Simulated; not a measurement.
The input, for the program:

```yaml
crystal:
  periodic: [false, false, false]
  atoms:
    - {symbol: Ta, position_ang: [0.000000, 0.000000, 0.165033]}
    - {symbol: N, position_ang: [0.000000, 0.000000, -1.790471]}
    - {symbol: H, position_ang: [0.000000, 0.829804, -2.373021]}
    - {symbol: H, position_ang: [0.000000, -0.829804, -2.373021]}
basis:
  gaussian: {orbitals: def2-SVP}
magnetization: {spin_polarized: false, initial_magnetization: 6}
correlation: {method: bccd_t, electrons: outside_noble_gas}
accuracy: high
```

```sh
$ dft run in.yaml --threads 1 --pin off --events-out ev --progress --plain --max-ram 2393MiB
```

Log:

```
1213 factors; integrals over basis functions are off by at most 3.4e-9 eV
mean field evaluation 1: about -3039.4475 eV, gradient 1.7e1 eV
mean field evaluation 2: about -3039.5997 eV, gradient 1.7e1 eV
mean field evaluation 4: about -3040.8109 eV, gradient 4.0e0 eV
mean field evaluation 8: about -3040.8754 eV, gradient 2.7e-1 eV
mean field evaluation 16: about -3040.8761 eV, gradient 2.1e-8 eV
mean field evaluation 32: about -3040.3672 eV, gradient 9.3e-6 eV
mean field evaluation 64: about -3040.8714 eV, gradient 2.1e-1 eV
mean field evaluation 96: about -3040.1566 eV, gradient 3.3e-3 eV
mean field evaluation 128: about -3040.5572 eV, gradient 2.3e-6 eV
mean field evaluation 160: about -3040.5501 eV, gradient 9.5e-1 eV
...
mean field -3040.87613769 eV, -111.7501368803 hartree, gradient 3.0e-8 eV, S^2 12.000000; 43 other end points of the search recorded, 0 dependent functions left out
...
determinant -3040.87613769 eV, -111.7501368803 hartree, with singles and doubles -3047.03948854 eV, -111.9766358463 hartree
determinant -3040.55718811 eV, -111.7384156995 hartree, with singles and doubles -3046.54045595 eV, -111.9582967370 hartree
determinant -3040.36718339 eV, -111.7314331546 hartree, with singles and doubles -3046.12551445 eV, -111.9430479180 hartree
determinant -3040.15660761 eV, -111.7236946375 hartree, with singles and doubles -3045.86167464 eV, -111.9333519837 hartree
determinant -3040.15516009 eV, -111.7236414421 hartree, with singles and doubles -3045.86014883 eV, -111.9332959115 hartree
determinant -3040.02325882 eV, -111.7187941600 hartree, with singles and doubles -3045.96153476 eV, -111.9370217755 hartree
determinant -3040.01580166 eV, -111.7185201144 hartree, with singles and doubles -3045.94988039 eV, -111.9365934855 hartree
determinant -3039.99994221 eV, -111.7179372902 hartree, with singles and doubles -3045.94037033 eV, -111.9362439972 hartree
determinant -3039.97284014 eV, -111.7169413076 hartree, with singles and doubles -3045.67522764 eV, -111.9265001831 hartree
determinant -3039.96626221 eV, -111.7166995730 hartree, with singles and doubles -3045.67097187 eV, -111.9263437864 hartree
determinant -3039.87666390 eV, -111.7134068957 hartree, with singles and doubles -3045.84319439 eV, -111.9326728473 hartree
determinant -3039.86268384 eV, -111.7128931383 hartree, with singles and doubles -3045.61211280 eV, -111.9241807552 hartree
determinant -3039.70309080 eV, -111.7070282021 hartree, with singles and doubles -3045.41662779 eV, -111.9169968138 hartree
determinant -3038.98403593 eV, -111.6806034230 hartree, with singles and doubles -3044.60676515 eV, -111.8872349105 hartree
determinant -3038.81229080 eV, -111.6742919060 hartree, with singles and doubles -3044.46135377 eV, -111.8818911411 hartree
determinant -3038.68490779 eV, -111.6696106667 hartree, with singles and doubles -3044.36301139 eV, -111.8782771252 hartree
determinant -3038.65641709 eV, -111.6685636526 hartree, with singles and doubles -3044.84898906 eV, -111.8961364754 hartree
determinant -3038.31074955 eV, -111.6558606050 hartree, with singles and doubles -3044.41648285 eV, -111.8802421652 hartree
determinant -3038.22535870 eV, -111.6527225492 hartree, with singles and doubles -3044.37621756 eV, -111.8787624432 hartree
determinant -3037.95040737 eV, -111.6426182741 hartree, with singles and doubles -3044.10414852 eV, -111.8687640903 hartree
determinant -3037.65851452 eV, -111.6318914095 hartree, with singles and doubles -3043.68178319 eV, -111.8532424507 hartree
determinant -3037.63638219 eV, -111.6310780616 hartree, with singles and doubles -3043.53038171 eV, -111.8476785490 hartree
determinant -3040.87613769 eV, -111.7501368803 hartree, with singles and doubles -3047.03988081 eV, -111.9766502618 hartree
determinant -3040.55718811 eV, -111.7384156995 hartree, with singles and doubles -3046.54110604 eV, -111.9583206273 hartree
5 core orbitals not correlated: weight in the atoms' cores, before any rotation towards them, 0.981 or more for the frozen orbitals, at most 0.012 for the correlated occupied ones
reference -3040.87613769 eV, -111.7501368803 hartree; 9, 3 occupied and 42, 48 virtual orbitals, 1213 factors
second order -5.41707758 eV of doubles, -0.06614295 eV of singles
...
cycle  21  -6.15779478 eV  change    6.2e-9 eV  update   3.5e-8
cycle  22  -6.15779478 eV  change    5.4e-9 eV  update   2.6e-8
cycle  23  -6.15779478 eV  change   -8.5e-9 eV  update   1.8e-8
cycle  24  -6.15779460 eV  change    1.8e-7 eV  update   7.4e-8
cycle  25  -6.15779456 eV  change    4.1e-8 eV  update   3.2e-8
cycle  26  -6.15779456 eV  change  -9.9e-10 eV  update   1.5e-8
cycle  27  -6.15779456 eV  change   -2.6e-9 eV  update   7.1e-9
cycle  28  -6.15779457 eV  change  -8.6e-10 eV  update   3.8e-9
cycle  29  -6.15779456 eV  change   8.4e-10 eV  update   2.3e-9
cycle  30  -6.15779456 eV  change   3.8e-10 eV  update   1.3e-9
perturbative correction -0.13698230 eV, -0.0050340067 hartree
Total energy: -3047.17091456 eV, -111.9814656634 hartree
```

Ran on 1 thread of Intel Xeon 6975P-C, shared host: 50 s wall, 0.37 GiB peak host memory.
